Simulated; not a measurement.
A made-up structure of C3H2F (charge +1), closed shell:

C1  (-0.393, 1.146, -0.181)
C2  (0.087, -0.253, 0.040)
C3  (0.527, -1.535, 0.243)
F4  (0.966, -2.814, 0.445)
H5  (-0.609, 1.560, -1.309)
H6  (-0.578, 1.898, 0.763)
(Å)

It is relaxed with PBE-D4/def2-SVP and then PBE0-D4/def2-TZVP. Atoms count as bonded within 1.22 times the sum of their covalent radii (H–H: 0.88 Å). The end point is not checked to be a true minimum.

(1) Does its bonding change? (Judge from chemistry; the calculation decides.)

Answers

(1) The calculation gives: No: no bond forms or breaks.

Where it ends: The first stage lowers the energy by 1.79 eV in 6 steps. It ends as C₃H₂F ([CH2][C][C][F]), total charge +1:
```
6
angstrom
C -0.3506 1.0232 -0.1618
C 0.0776 -0.2262 0.0358
C 0.4699 -1.3711 0.2169
F 0.8612 -2.5131 0.3975
H -0.5426 1.3927 -1.1692
H -0.5155 1.6946 0.6809
```

Labels in which every atom is bracketed show which atoms are joined, not bond orders.

For scale, one of the runs: PBE0-D4/def2-TZVP relaxation, 136 basis functions, launched by `dft run in.yaml --threads 2 --pin off --events-out ev --progress --plain --max-ram 4352MiB`. Hardware: 2 CPU threads of an Arm Neoverse V1, shared host. Wall time about 16 s.
